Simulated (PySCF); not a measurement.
# Which enantiomer?

Theory: TDDFT CAM-B3LYP/aug-cc-pVDZ circular dichroism and optical rotation, one conformer, gas phase (PySCF). Geometry: GFN2-xTB.

Values for one enantiomer of [C$_{4}$H$_{8}$FS]+, R in 10⁻⁴⁰ esu² cm² (velocity form):
```tsv
λ (nm)	f	R
185	0.046	+44.8
169	0.0007	+0.5
163	0.007	+3.2
154	0.023	-16.6
150	0.029	-12.3
145	0.011	-28.6
141	0.033	-6.5
138	0.019	+25.6
134	0.053	+32.6
133	0.098	-72.7
132	0.0003	+0.3
130	0.014	+2.9
128	0.029	+11.1
126	0.033	+20.6
124	0.015	+4.6
123	0.012	-4.9
```

[α] at 589.3 nm: +82 deg dm⁻¹ (g/mL)⁻¹ (origin-invariant length gauge).

Task: Which structure gives these signs?
A. C[S@@+]1CC[C@@H]1F
B. C[S@+]1CC[C@H]1F

Result: B. Its CIP labels in SMILES order are R, S; the other enantiomer gives every sign reversed.

Geometry of C[S@+]1CC[C@H]1F as run:
```xyz
14

C     1.818   -0.668   -0.455
S     0.780   -0.099    0.908
C    -0.852   -0.867    0.532
C    -1.472    0.446    0.043
C    -0.196    1.288    0.082
F    -0.250    2.370    0.863
H     2.172   -1.667   -0.210
H     2.675   -0.002   -0.523
H     1.271   -0.681   -1.392
H    -1.302   -1.281    1.431
H    -0.760   -1.647   -0.220
H    -1.928    0.390   -0.944
H    -2.212    0.844    0.737
H     0.255    1.572   -0.873
```

Time and hardware: the PySCF run behind this (14 atoms in its input) took 68 s of wall time on one thread of Intel Xeon Platinum 8488C, with a peak memory of 0.91 GiB. The host was shared with other jobs.
